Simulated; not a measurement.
**TO phonon frequency at X of rock-salt YN at several levels of theory**

No measured frequency is used here. LDA was run at the measured cell, the other levels at their own relaxed cells, all with fixed (insulating) occupations. The LDA run warned of a metallic state, so its bands may overlap and the forced insulating filling may not be its ground state.

```tsv
level (code)	value (cm⁻¹)	cell (Å³/atom)
LDA	?	14.50
PBE	282	14.76
r²SCAN	302	14.67
B3LYP (VWN-RPA form)	302	14.92
HSE06	306	14.54
LC-ωPBE	?	14.50
PBE0	308	14.55
r²SCAN0	?	14.54
r²SCANh	308	14.62
Hartree–Fock	352	15.27
```

### Question
Fill in the missing entries.

### Answer

- LDA, value (cm⁻¹): 272
- LC-ωPBE, value (cm⁻¹): 334
- r²SCAN0, value (cm⁻¹): 319

Values are at the level's own relaxed cell; LDA at the measured cell. Cutoffs and k meshes differ between the levels. The program's density-functional and Hartree–Fock values are scalar-relativistic unless marked +SOC, with PAW data made under PBE.
